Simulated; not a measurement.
# Tetragonal perovskite BaTiO3 (room-temperature form, which distorts further on cooling): band gap by level of theory

No measured gap is used here.

```json
[
 {"level (code)": "LDA", "value (eV)": "?", "cell (Å³/atom)": "12.26"},
 {"level (code)": "PBE", "value (eV)": "1.87", "cell (Å³/atom)": "12.87"},
 {"level (code)": "PBE+SOC", "value (eV)": "1.87 (indirect)", "cell (Å³/atom)": "12.87"},
 {"level (code)": "PBEsol", "value (eV)": "?", "cell (Å³/atom)": "12.87"},
 {"level (code)": "PBE-D3(BJ)", "value (eV)": "1.87", "cell (Å³/atom)": "12.93"},
 {"level (code)": "r²SCAN", "value (eV)": "2.22", "cell (Å³/atom)": "12.87"},
 {"level (code)": "B3LYP (VWN-RPA form)", "value (eV)": "?", "cell (Å³/atom)": "13.61"},
 {"level (code)": "PBE0", "value (eV)": "4.04", "cell (Å³/atom)": "12.87"},
 {"level (code)": "Hartree–Fock", "value (eV)": "12.14", "cell (Å³/atom)": "12.87"}
]
```

Q: Complete the blanks.

A: 
- LDA, value (eV): 1.85
- PBEsol, value (eV): 1.82
- B3LYP (VWN-RPA form), value (eV): 3.65

Computed values are for a static lattice. Spin–orbit coupling is included only where a level's name says +SOC; with heavier elements it mostly lowers gaps and can invert bands.  LDA, PBE-D3(BJ), B3LYP (VWN-RPA form): the relaxation could not lower the start's symmetry, so the cell can be a saddle point above a distorted one. PBE-D3(BJ): the gap is read on the k mesh or supercell of the run alone and can be too large. Values are at the measured cell (atoms relaxed with PBEsol); LDA at the level's own equilibrium cell; PBE-D3(BJ) at the level's own equilibrium cell; B3LYP (VWN-RPA form) at the level's own relaxed cell, which is strongly elongated (a = 3.96 Å, c = 4.34 Å). PBE0 and Hartree–Fock are at the measured cell too. Cutoffs and k meshes differ between the levels. The program's density-functional and Hartree–Fock values are scalar-relativistic unless marked +SOC, with PAW data made under PBE.
